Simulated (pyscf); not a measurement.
`[O]=[V]([OH])([OH])[F]` + `[OH2]` -> `[O]=[V]([OH])([OH])[OH]` + `[FH]`, a four-centre exchange (singlet surface; F–V, H–O broken, O–V, F–H formed). PySCF, gas phase, ωB97X-D3(BJ)/def2-SVP geometries. Energies in kcal/mol from the separated reactants.

Small-basis levels: PySCF, no dispersion term, spherical d functions. Cost: rough CPU time at the saddle relative to B3LYP/6-31G*+LANL2DZ, from one job on a shared machine.

| level | barrier | reaction energy | cost |
|---|---|---|---|
| HF/STO-3G | 20.2 | +14.6 | 0.05 |
| HF/3-21G | 0.4 | +8.0 | 0.09 |
| SVWN5/6-31G*+LANL2DZ | -5.8 | +13.4 | 1 |
| BP86/6-31G*+LANL2DZ | 8.6 | +14.5 | 2 |
| M06-2X/6-31G*+LANL2DZ | 5.7 | +11.1 | 3 |
| PBE/def2-SVP | 3.2 | +10.4 | 2 |
| B3LYP/def2-SVP | 7.6 | +9.9 | 1 |
| ωB97M-D3(BJ)/def2-TZVP | 12.6 | +7.9 | – |

Against the last row the barrier runs from -18.4 (SVWN5/6-31G*+LANL2DZ) to +7.6 kcal/mol (HF/STO-3G). At HF/3-21G, SVWN5/6-31G*+LANL2DZ, BP86/6-31G*+LANL2DZ, M06-2X/6-31G*+LANL2DZ, PBE/def2-SVP, B3LYP/def2-SVP this geometry lies under one side, so the entry may be no barrier of that level: it is a single point on another level's saddle. ωB97M-D3(BJ)/def2-TZVP has limits of its own. On the reactant side the descent ends in a complex (not fully relaxed), 4.7 kcal/mol under the separated species and 16.7 kcal/mol under the saddle at ωB97X-D3(BJ)/def2-TZVP. On the product side the descent ends in a bound adduct, 8.1 kcal/mol under the separated species and 12.3 kcal/mol under the saddle at ωB97X-D3(BJ)/def2-TZVP. This is the saddle that the search found; another between the same sides may lie lower.
